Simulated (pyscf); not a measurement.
H₂N–SiH•–F (SMILES N[SiH]F) → [HN=SiH]• (SMILES N=[SiH]) + HF (SMILES F), an elimination (doublet surface; H–N, F–Si broken, F–H formed). Structures and frequencies: ωB97X-D3(BJ)/def2-SVP in PySCF. Correlated levels are frozen-core, on RHF or UHF. ΔMP2 is the change of the MP2 total energy from the triple- to the quadruple-zeta basis. Energies in kJ/mol from the reactant's lowest minimum found.

Small-basis levels: PySCF, no dispersion term, spherical d functions. AM1 to PM7: differences of heats of formation from MOPAC. Open shells are spin-unrestricted. At HF/3-21G the saddle is strongly spin-contaminated (⟨S²⟩ = 1.06, against 0.75 for a pure doublet), so that barrier isn't one of a clean doublet.

```tsv
level	barrier	reaction energy
HF/3-21G	369.7	+380.0
SVWN5/6-31G*	287.6	+358.4
PBE/def2-SVP	275.6	+304.8
B3LYP/def2-SVP	302.5	+309.5
AM1	478.6	+293.8
PM3	416.6	+280.8
PM7	479.3	+367.9
CCSD(T)/def2-TZVPP + ΔMP2(QZVPP)	333.3	+307.7
```

Against the last row the barrier runs from -57.6 (PBE/def2-SVP) to +146.1 kJ/mol (PM7). At HF/3-21G, SVWN5/6-31G*, PBE/def2-SVP, B3LYP/def2-SVP this geometry lies under the separated products. It does so at ωB97X-D3(BJ)/def2-SVP too, where the saddle leads first to a bound complex of the products, so this alone doesn't mean that the barrier is missing. The entries are single points on that level's saddle. CCSD(T)/def2-TZVPP + ΔMP2(QZVPP) has limits of its own. One saddle was located; it need not be the lowest between these sides. The CCSD(T) − MP2 part came from the unnamed code, without density fitting, on the same reference. An open-shell T1 diagnostic exceeds 0.045.
